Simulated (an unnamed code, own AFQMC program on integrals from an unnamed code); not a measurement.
**Breaking Al3–O5 in C₂H₇AlO₂, singlet**

```xyz
12

C    -1.5927   -0.5948    0.5776
C    -0.5524   -0.5224   -0.5413
Al    1.0619    0.4980   -0.1345
O     2.4632    0.5407   -1.1085
O     1.0976    1.4362    1.2858
H    -1.9260    0.4068    0.8901
H    -2.4896   -1.1601    0.2741
H    -1.1892   -1.0840    1.4782
H    -0.2507   -1.5382   -0.8571
H    -0.9993   -0.0759   -1.4500
H     2.6050    0.0686   -1.9292
H     1.8491    1.9701    1.5487
```

Products: C₂H₆AlO (doublet; CH3–CH2–Al–OH) and HO (doublet), each relaxed with PBE0/def2-SVP like the molecule; electronic energies without zero-point terms. Determinants: RHF, UHF and UHF in that order.

Basis def2-SVP. Noble-gas cores (and the filled d shells of Ga–Kr and In–Xe) are frozen. The unnamed code and our own AFQMC program on the same integrals; the CISD trial comes from CCSD amplitudes, and released means the phaseless constraint is let go. ± is one standard error of the sampling. The errors of all members are added in quadrature.

No full CI on the walks' own integrals is used here. The released AFQMC energy serves as the reference, which it does only where one determinant dominates, the energy is flat over the last release times and near the phaseless one (40 meV or 2 meV an electron, half that with transition metals). On small molecules, where full CI could be run and the noise was under 10 meV, such values lay within 10 meV of it in 19 cases of 20, a flattering rate, since the rule was set on those same cases; what remains of the bias isn't in the error bar. Each member takes its own surest rung, up to full CI.

Errors are counted within def2-SVP, not against nature.

Cautions: C₂H₇AlO₂ (singlet): the released value is read at 0.90 1/Eh with a noise of 15 meV, more than in the cases checked (meV from the phaseless value at times in 1/Eh: 5 ± 12 at 0.21, -1 ± 12 at 0.42, 27 ± 12 at 0.63, 11 ± 15 at 0.90); C₂H₆AlO (doublet): the released value is read at 0.90 1/Eh (meV from the phaseless value at times in 1/Eh: 0 ± 9 at 0.21, -10 ± 8 at 0.42, 5 ± 6 at 0.63, -7 ± 9 at 0.90); HO (doublet): full CI with its own frozen core.

Reference (AFQMC with the constraint released): 526.7 ± 1.7 kJ/mol.

```json
{"level": "HF", "bond energy (kJ/mol)": "414.4", "error against released AFQMC (kJ/mol)": "-112.3 ± 1.7"}
{"level": "MP2", "bond energy (kJ/mol)": "554.7", "error against released AFQMC (kJ/mol)": "28.0 ± 1.7"}
{"level": "CCSD", "bond energy (kJ/mol)": "522.7", "error against released AFQMC (kJ/mol)": "-4.0 ± 1.7"}
{"level": "CCSD(T)", "bond energy (kJ/mol)": "526.4", "error against released AFQMC (kJ/mol)": "-0.3 ± 1.7"}
{"level": "ph-AFQMC/CISD", "bond energy (kJ/mol)": "528.6 ± 1.4", "error against released AFQMC (kJ/mol)": "1.9 ± 2.2"}
```

Correlation beyond CCSD(T) changes it by less than twice the noise. The perturbative (T) step is worth +3.7 kJ/mol.

Released energies are given only where the last usable release times agree within the noise; a slower fall can still hide under it.

Time and hardware: AMD EPYC 7R13 (Zen 3), plus one NVIDIA H100 GPU. PBE/def2-SVP in the unnamed code (2 runs), 2.4 to 3.6 s each on one thread; CCSD(T)/def2-SVP in the unnamed code (2 runs), 2.4 to 4.2 s each on one NVIDIA H100 GPU, with one thread; PBE0/def2-SVP in the unnamed code (2 runs), 3.4 to 4.4 s each on one thread. The times give a sense of scale, and aren't a controlled comparison. The hosts and some GPUs were shared with other jobs. The unnamed code was a development build.
